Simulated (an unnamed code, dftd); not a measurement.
Reaction: C2H6S (ethanethiol, SMILES CCS) → CH3 (SMILES [CH3], doublet) + CH3S (SMILES [CH2]S, doublet) (the C-C bond breaks)
Each species at its own B3LYP-D3(BJ)/def2-TZVP minimum (unnamed code), one conformer.

Quantity: bond dissociation energy (0 K, harmonic B3LYP-D3(BJ) zero-point energies), in kcal/mol. Open shells are spin-unrestricted; no spin-orbit coupling. CBS(X,Y): correlation extrapolated as X^-3, Hartree-Fock from the larger set. A bracket is a step between two methods taken in the basis named. Functionals run without relativity, which enters their misses. Double hybrids freeze cores in their MP2 part. '+ core + X2C': CCSD(T) terms for core correlation (cc-pwCVTZ, 1s frozen past Ne) and scalar relativity (cc-pVTZ-DK).

Compared with CCSD(T)/CBS(cc-pV(T+d)Z,cc-pV(Q+d)Z) + [CCSDT(Q) - CCSD(T)]/cc-pV(D+d)Z + core + X2C (unnamed code): 81.6 kcal/mol.

Rank these levels by how close they come to it, closest first: B2PLYP-D3(BJ)/def2-TZVPD (unnamed code + dftd3); B2PLYP/def2-TZVPD (unnamed code); r2SCAN/def2-TZVPD (unnamed code); PBE-D4/def2-TZVPD (unnamed code + dftd4); PBE0/def2-TZVPD (unnamed code).

PBE-D4/def2-TZVPD (79.3 kcal/mol, difference -2.3), B2PLYP-D3(BJ)/def2-TZVPD (78.3 kcal/mol, difference -3.3), PBE0/def2-TZVPD (77.6 kcal/mol, difference -4.0), B2PLYP/def2-TZVPD (77.1 kcal/mol, difference -4.5), r2SCAN/def2-TZVPD (72.2 kcal/mol, difference -9.4)
